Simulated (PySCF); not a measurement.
1-chloro-2-methylpropene, C₄H₇Cl.
Structure used (PBE0-D3(BJ)/def2-SVP), in Å, numbered top down from 1:
```xyz
12
C4H7Cl angstrom
C      1.3518   -0.2563    0.4537
C     -0.0613   -0.1552   -0.0371
C     -0.6590    1.2142   -0.0808
C     -0.7097   -1.2660   -0.4091
Cl    -2.3375   -1.3052   -0.9950
H      1.7334   -1.2859    0.4163
H      1.4281    0.1013    1.4946
H      2.0203    0.3811   -0.1494
H     -1.7181    1.1903   -0.3660
H     -0.1173    1.8461   -0.8049
H     -0.5668    1.7079    0.9007
H     -0.2485   -2.2551   -0.3719
```

The calculation used TDDFT CAM-B3LYP/def2-SVPD, vertical, gas phase, core orbitals frozen in the response in PySCF 2.14.0, density-fitted response routines.

Transition dipole moments from the ground state, in atomic units and in the frame of the coordinates above (overall signs are arbitrary), for the states with f of 0.002 or more among the lowest 10:

```csv
state,E (hartree),μx,μy,μz
S2,0.2448,-0.174,-0.151,0.094
S3,0.2461,-1.025,-1.083,-0.521
S4,0.2747,-0.042,-0.017,0.172
S7,0.2987,0.072,-0.216,-0.002
S8,0.3045,-0.151,-0.009,0.152
S9,0.3053,-0.296,0.063,-0.137
S10,0.3124,-0.056,-0.034,0.139
```

(1) Work out the oscillator strengths.

(2) Which bond between heavy atoms lies closest to the direction of the S3 transition dipole?

(3) What angle do the transition dipoles of S2 and S7 make?

(4) How is the summed strength of these states shared among x, y and z?

(5) What peak molar absorption coefficient would the strongest computed level give as a lone Gaussian band 0.3 eV wide at half height?

Results:

(1) f = (2/3) ΔE |μ|² with ΔE in hartree (27.2114 eV).

```tsv
state	|μ|² (au)	|μ| (D)	f
S2	0.062	0.63	0.010
S3	2.496	4.02	0.410
S4	0.032	0.45	0.006
S7	0.052	0.58	0.010
S8	0.046	0.55	0.009
S9	0.110	0.84	0.022
S10	0.023	0.39	0.005
```

(2) C2–C4, at 13° from it; next C4–Cl5 at 42°.

(3) |cos θ| = |μa·μb| / (|μa| |μb|) = 0.35, so θ ≈ 70° (taken between 0 and 90°, since the signs are arbitrary).

(4) (2/3) Σ ΔE μα² gives 0.202 for x, 0.207 for y and 0.064 for z, 0.472 in all.

(5) ε(max) = 2.175×10⁸ f / FWHM, with the width in cm⁻¹. S3: 2.175×10⁸ × 0.4096 / 2420 ≈ 37000 L mol⁻¹ cm⁻¹.

All these states lie below the vertical ionisation energy of 9.04 eV (ΔSCF).

Hardware: one thread, Intel Xeon Platinum 8375C at 2.90 GHz (x86_64), no GPU, shared host with 64 logical CPUs at a one-minute load of 17. Cost: 30 s wall, 0.76 GiB resident at most.
